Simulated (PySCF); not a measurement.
Molecule: `C=CO`, C2H4O.

Molfile (atoms numbered from 1):
```
C2H4O
     RDKit          3D

  7  6  0  0  0  0  0  0  0  0999 V2000
    0.8996    0.4492   -0.2944 C   0  0  0  0  0  0  0  0  0  0  0  0
   -0.1359   -0.2063    0.2303 C   0  0  0  0  0  0  0  0  0  0  0  0
   -1.3540   -0.2504   -0.3522 O   0  0  0  0  0  0  0  0  0  0  0  0
    0.8059    0.9887   -1.2394 H   0  0  0  0  0  0  0  0  0  0  0  0
    1.8579    0.4515    0.2246 H   0  0  0  0  0  0  0  0  0  0  0  0
   -0.0372   -0.7476    1.1806 H   0  0  0  0  0  0  0  0  0  0  0  0
   -1.9446   -0.7871    0.1820 H   0  0  0  0  0  0  0  0  0  0  0  0
  1  2  2  0
  2  3  1  0
  1  4  1  0
  1  5  1  0
  2  6  1  0
  3  7  1  0
M  END
```

Geometry PBE0-D3(BJ)/def2-SVP throughout; GIAO in PySCF 2.14, gas phase, one conformer, non-relativistic; equivalent atoms averaged; basis pcSseg-2.

Q: How do the absolute shieldings σ depend on the functional? (ppm; last column core-seconds on shared hosts with different chips, so compare them loosely)

A: 
| functional | kind | C2 | C1 | O3 | H6 | H4 | H5 | H7 | core-s |
| --- | --- | --- | --- | --- | --- | --- | --- | --- | --- |
| HF | Hartree–Fock | 34.5 | 94.9 | 243.6 | 25.02 | 26.93 | 27.48 | 28.46 | 2.6 |
| LDA | LDA | 19.0 | 84.0 | 194.8 | 23.78 | 26.20 | 26.67 | 27.16 | 8.2 |
| PBE | GGA | 23.1 | 87.8 | 195.1 | 24.24 | 26.70 | 27.18 | 27.78 | 9.5 |
| BLYP | GGA | 18.1 | 84.0 | 192.5 | 24.44 | 26.92 | 27.44 | 28.03 | 9 |
| BP86 | GGA | 23.2 | 87.6 | 196.3 | 24.32 | 26.77 | 27.25 | 27.86 | 9.5 |
| OPBE | GGA | 33.8 | 95.4 | 202.1 | 24.30 | 26.75 | 27.17 | 27.74 | 9.5 |
| KT2 | GGA | 33.3 | 97.0 | 199.7 | 24.31 | 26.80 | 27.34 | 27.95 | 10 |
| KT3 | GGA | 34.2 | 96.9 | 200.8 | 24.51 | 26.99 | 27.51 | 28.10 | 9.9 |
| B97-D | GGA | 27.0 | 90.3 | 200.2 | 24.52 | 26.96 | 27.46 | 28.01 | 9.5 |
| B3LYP | global hybrid | 20.7 | 85.0 | 205.3 | 24.53 | 26.83 | 27.35 | 28.09 | 5.5 |
| PBE0 | global hybrid | 26.2 | 89.1 | 210.3 | 24.40 | 26.65 | 27.13 | 27.91 | 5.7 |
| mPW1PW91 | global hybrid | 25.5 | 88.2 | 210.3 | 24.48 | 26.71 | 27.18 | 27.98 | 5.7 |
| WP04 | global hybrid | 15.2 | 76.0 | 204.6 | 25.13 | 27.20 | 27.61 | 28.22 | 8.9 |
| B97-2 | global hybrid | 28.5 | 90.7 | 210.9 | 24.56 | 26.82 | 27.28 | 28.04 | 8.9 |
| BHandHLYP | global hybrid | 24.9 | 87.4 | 221.7 | 24.69 | 26.78 | 27.29 | 28.20 | 10 |
| CAM-B3LYP | range-separated hybrid | 21.0 | 85.2 | 215.6 | 24.46 | 26.66 | 27.18 | 28.03 | 13 |
| wB97X-D | range-separated hybrid | 25.0 | 88.0 | 215.7 | 24.55 | 26.71 | 27.18 | 28.07 | 12 |
| LC-wPBE | range-separated hybrid | 24.4 | 87.2 | 226.6 | 24.48 | 26.56 | 27.02 | 28.02 | 18 |

Q: Which nucleus moves most, in ppm?

A: O3 (enol oxygen): from 192.5 ppm with BLYP to 243.6 ppm with HF. The smallest spread is 0.94 ppm, at H5. Proton shifts span only some 12 ppm, so a few tenths of a ppm matter as much there as several ppm in carbon.

Hardware used for the timed runs behind this: one thread of Arm Neoverse V1 (where recorded). Some machines were shared with other jobs.
